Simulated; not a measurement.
**Molecular dynamics of BFH₄**

input.yaml

```yaml
crystal:
  periodic: [false, false, false]
  atoms:
    - { symbol: B, position_ang: [-0.3262, 0.1309, -0.2651] }
    - { symbol: F, position_ang: [1.3435, 0.2156, -0.1156] }
    - { symbol: H, position_ang: [-0.5691, -0.5429, -1.182] }
    - { symbol: H, position_ang: [-0.7577, 1.1981, -0.0948] }
    - { symbol: H, position_ang: [0.5774, -0.3374, 0.6382] }
    - { symbol: H, position_ang: [-0.2679, -0.6642, 1.0193] }
magnetization:
  spin_polarized: true
basis:
  gaussian: { orbitals: def2-SVP }
hamiltonian:
  xc: r2scan
md:
  timestep: 0.5
  n_steps: 150
  ensemble: nve
  temperature: 600.0
  initial_velocities: maxwell_boltzmann
  seed: 927875
```

Command:

```bash
$ dft run input.yaml --threads 1 --pin off --max-ram 2048MiB --backend cpu --events-out ev --progress --plain --runs-dir out
```

It starts from a rough guess of a transition structure, not a stationary point.

Output, in part (one step line in 6, the closing report, with atoms numbered from 0):

```
md step     0: t =     0.00 fs  T =   600.0 K  F+E_penalty+E_count = -3452.06101033 eV  E_kin = 0.310224 eV  conserved = -3451.75078633 eV  (26 SCF iters)
md step     6: t =     3.00 fs  T =   886.4 K  F+E_penalty+E_count = -3452.20873839 eV  E_kin = 0.458311 eV  conserved = -3451.75042788 eV  (30 SCF iters)
md step    12: t =     6.00 fs  T =   924.2 K  F+E_penalty+E_count = -3452.22700739 eV  E_kin = 0.477829 eV  conserved = -3451.74917819 eV  (29 SCF iters)
md step    18: t =     9.00 fs  T =  1604.5 K  F+E_penalty+E_count = -3452.58068741 eV  E_kin = 0.829574 eV  conserved = -3451.75111352 eV  (29 SCF iters)
md step    24: t =    12.00 fs  T =  2470.5 K  F+E_penalty+E_count = -3453.02844444 eV  E_kin = 1.277352 eV  conserved = -3451.75109247 eV  (29 SCF iters)
md step    30: t =    15.00 fs  T =  3106.9 K  F+E_penalty+E_count = -3453.35724946 eV  E_kin = 1.606417 eV  conserved = -3451.75083252 eV  (29 SCF iters)
md step    36: t =    18.00 fs  T =  2872.7 K  F+E_penalty+E_count = -3453.23512044 eV  E_kin = 1.485319 eV  conserved = -3451.74980129 eV  (25 SCF iters)
md step    42: t =    21.00 fs  T =  2923.0 K  F+E_penalty+E_count = -3453.26263429 eV  E_kin = 1.511290 eV  conserved = -3451.75134398 eV  (29 SCF iters)
md step    48: t =    24.00 fs  T =  3227.6 K  F+E_penalty+E_count = -3453.41981768 eV  E_kin = 1.668823 eV  conserved = -3451.75099436 eV  (27 SCF iters)
md step    54: t =    27.00 fs  T =  3386.4 K  F+E_penalty+E_count = -3453.50229313 eV  E_kin = 1.750890 eV  conserved = -3451.75140350 eV  (27 SCF iters)
md step    60: t =    30.00 fs  T =  2816.4 K  F+E_penalty+E_count = -3453.20471578 eV  E_kin = 1.456195 eV  conserved = -3451.74852122 eV  (28 SCF iters)
md step    66: t =    33.00 fs  T =  3203.9 K  F+E_penalty+E_count = -3453.40770273 eV  E_kin = 1.656553 eV  conserved = -3451.75114951 eV  (25 SCF iters)
md step    72: t =    36.00 fs  T =  3114.5 K  F+E_penalty+E_count = -3453.36083612 eV  E_kin = 1.610326 eV  conserved = -3451.75051039 eV  (28 SCF iters)
md step    78: t =    39.00 fs  T =  3016.4 K  F+E_penalty+E_count = -3453.31067591 eV  E_kin = 1.559607 eV  conserved = -3451.75106920 eV  (28 SCF iters)
md step    84: t =    42.00 fs  T =  2879.4 K  F+E_penalty+E_count = -3453.23799772 eV  E_kin = 1.488739 eV  conserved = -3451.74925832 eV  (29 SCF iters)
md step    90: t =    45.00 fs  T =  3274.3 K  F+E_penalty+E_count = -3453.44295354 eV  E_kin = 1.692952 eV  conserved = -3451.75000155 eV  (30 SCF iters)
md step    96: t =    48.00 fs  T =  3574.9 K  F+E_penalty+E_count = -3453.59981001 eV  E_kin = 1.848385 eV  conserved = -3451.75142456 eV  (27 SCF iters)
md step   102: t =    51.00 fs  T =  3127.0 K  F+E_penalty+E_count = -3453.36840761 eV  E_kin = 1.616797 eV  conserved = -3451.75161076 eV  (27 SCF iters)
md step   108: t =    54.00 fs  T =  2513.4 K  F+E_penalty+E_count = -3453.04874468 eV  E_kin = 1.299517 eV  conserved = -3451.74922818 eV  (29 SCF iters)
md step   114: t =    57.00 fs  T =  2986.8 K  F+E_penalty+E_count = -3453.29349108 eV  E_kin = 1.544289 eV  conserved = -3451.74920182 eV  (28 SCF iters)
md step   120: t =    60.00 fs  T =  3711.8 K  F+E_penalty+E_count = -3453.67009451 eV  E_kin = 1.919156 eV  conserved = -3451.75093827 eV  (27 SCF iters)
md step   126: t =    63.00 fs  T =  3473.0 K  F+E_penalty+E_count = -3453.54762219 eV  E_kin = 1.795669 eV  conserved = -3451.75195367 eV  (28 SCF iters)
md step   132: t =    66.00 fs  T =  2512.9 K  F+E_penalty+E_count = -3453.04924189 eV  E_kin = 1.299285 eV  conserved = -3451.74995646 eV  (29 SCF iters)
md step   138: t =    69.00 fs  T =  2639.2 K  F+E_penalty+E_count = -3453.11371668 eV  E_kin = 1.364593 eV  conserved = -3451.74912380 eV  (29 SCF iters)
md step   144: t =    72.00 fs  T =  3692.3 K  F+E_penalty+E_count = -3453.65978579 eV  E_kin = 1.909049 eV  conserved = -3451.75073726 eV  (28 SCF iters)
md step   150: t =    75.00 fs  T =  3680.6 K  F+E_penalty+E_count = -3453.65415729 eV  E_kin = 1.902995 eV  conserved = -3451.75116182 eV  (25 SCF iters)
Total energy: -3453.65417117 eV, -126.9194498195 hartree
Atom 0 at     0.127831     0.343825    -0.562265 Å, force     1.469442     1.274927     0.664219 eV/Å
Atom 1 at     1.445097     0.438544    -0.388593 Å, force     0.021080    -0.126381    -0.118775 eV/Å
Atom 2 at    -0.223072    -0.760421    -0.736944 Å, force    -0.887597    -0.627295    -0.284690 eV/Å
Atom 3 at    -0.383806     1.441454    -0.426464 Å, force    -0.602928    -0.521281    -0.260774 eV/Å
Atom 4 at    -3.540604    -3.366900     5.027826 Å, force    -0.213611    -1.469241    -0.338120 eV/Å
Atom 5 at    -3.653810    -4.145947     4.848402 Å, force     0.213613     1.469271     0.338140 eV/Å
Dipole moment:    -0.148171    -0.028109    -0.033694 e Å
```

The run went to its last step. The conserved energy stayed within 0.46 meV per atom of its start (net change -0.063 meV per atom), so the integration is sound. The system heated up, since it started high on the potential surface and ran downhill. A run of 0.075 ps of so small a system gives no equilibrium averages. The orbitals stay closed-shell, which can raise the energy where a bond breaks towards radicals; this wasn't checked here.

The step under study would form B1–H6, F2–H5 and break B1–F2, H5–H6. These pairs go: B1–H6 1.51 → 7.98 Å, F2–H5 1.21 → 8.29 Å, B1–F2 1.68 → 1.33 Å, H5–H6 0.98 → 0.81 Å. In the last frame they stand as before the step (other bonds may differ from the relaxed reactants and products). Also parted: B1–H5 1.36 → 7.65 Å. It ends as BFH2 + H2. Pairs count as bonded within 1.25 times the sum of covalent radii (0.12 Å more for H–H).

Last frame:

```xyz
6
Properties=species:S:1:pos:R:3
B 0.128 0.344 -0.562
F 1.445 0.439 -0.389
H -0.223 -0.760 -0.737
H -0.384 1.442 -0.426
H -3.541 -3.367 5.028
H -3.654 -4.146 4.848
```

The run took 4.8 min on 1 thread of Arm Neoverse V2, on a shared host, peak memory 0.12 GiB.
